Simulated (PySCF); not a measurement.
Constitutional and geometric isomers with formula C4H8. Isolated molecules, 0 K electronic values unless said otherwise. One relaxed conformer stands for each flexible species; it need not be the lowest. Strings in code marks are SMILES.

Calculation: TPSSh-D3(BJ)/def2-TZVP // CAM-B3LYP-D3(BJ)/def2-TZVP run with PySCF 2.14.0. Delta-SCF ions had no search for a lower state. Excitations are Tamm–Dancoff values on a coarser integration grid. The basis has no diffuse functions, so Rydberg states are missing or too high.

```tsv
species	HOMO–LUMO gap (eV)	S1 excitation (TDA) (eV)	S1–T1 gap (TDA) (eV)	vertical ionisation energy (Delta-SCF) (eV)	dipole moment (D)
`C1CC1C`	8.51	8.00	0.21	9.98	0.13
`C=C(C)C`	6.58	(withheld)	2.55	9.16	(withheld)
`C/C=C/C`	6.62	(withheld)	2.79	9.02	0.00
`C(=C/C)/C`	(withheld)	6.98	2.47	(withheld)	0.23
```

Task: Fill in the missing entries.

Result: 
- `C=C(C)C`, S1 excitation (TDA) (eV): 7.02
- `C=C(C)C`, dipole moment (D): 0.54
- `C/C=C/C`, S1 excitation (TDA) (eV): 7.28
- `C(=C/C)/C`, HOMO–LUMO gap (eV): 6.66
- `C(=C/C)/C`, vertical ionisation energy (Delta-SCF) (eV): 9.03
